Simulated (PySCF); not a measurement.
Species: C3H5O (doublet state).
Z-matrix (Å and degrees, GFN2-xTB geometry), rows numbered from 1:
```
C 
C   1  1.4326
C   2  1.4953  1  121.49
O   3  1.3868  2   58.66  1   106.14
H   1  1.0724  2  120.11  3   -39.64
H   1  1.0706  2  120.24  3   143.69
H   2  1.0878  1  116.54  3  -150.33
H   3  1.0848  2  118.61  4   105.02
H   3  1.0842  2  119.01  4  -104.48
```

The hyperfine couplings belong to this conformer and change with its torsions.

As a line formula: `[CH2][C@H]1CO1` [radical].

Method used: UKS B3LYP, pcH-1 on C H O, non-relativistic, mean-field spin-orbit, GIAO (PySCF 2.14.0). The structure is a single GFN2-xTB conformer in the gas phase; no vibrational or solvent corrections. Couplings are sensitive to structure, and on GFN2-xTB geometries they can be far from those on DFT ones. Stability of the SCF solution: not tested.

The isotropic 13C couplings are +79.1, +61.8, -43.5 MHz. Assign them to C1; C2; C3.

```csv
site,a_iso (MHz),ρ(0) (bohr⁻³),position,distance from C1 (Å),spin population,largest |T| (MHz)
C1,+79.1,+0.0703,largest spin population,0.00,+1.00,150.9
C2,-43.5,-0.0387,1 bond from C1,1.43,-0.11,7.3
C3,+61.8,+0.0550,2 bonds from C1,2.55,+0.12,25.6
```

ρ(0) is the spin density at the nucleus and T the dipolar tensor; entries for several nuclei are means. The largest Mulliken spin populations are on C1 (+1.00), C3 (+0.12), C2 (-0.11) and O4 (+0.07). No atom but C1 exceeds +0.15. The positive populations add up to 1.20 and the negative ones to -0.20, together 2S = 1. The angles at C1 add up to 359.9°, so it is planar; its axial dipolar tensor and the negative couplings of its protons fit spin in a p orbital normal to that plane.

β density exceeds α density at some nuclei, such as C2 (-0.0387), H5/H6 (-0.0133) and H9 (-0.0018), spin density in bohr⁻³. In a single determinant that takes different orbitals for the two spins, that is spin polarisation.

Means are taken over nuclei equivalent by connectivity, which assumes that they swap fast.

The PySCF run behind this (9 atoms in its input) took 9.9 s on one thread of Arm Neoverse V2, with a peak memory of 0.53 GiB. The host was shared with other jobs.
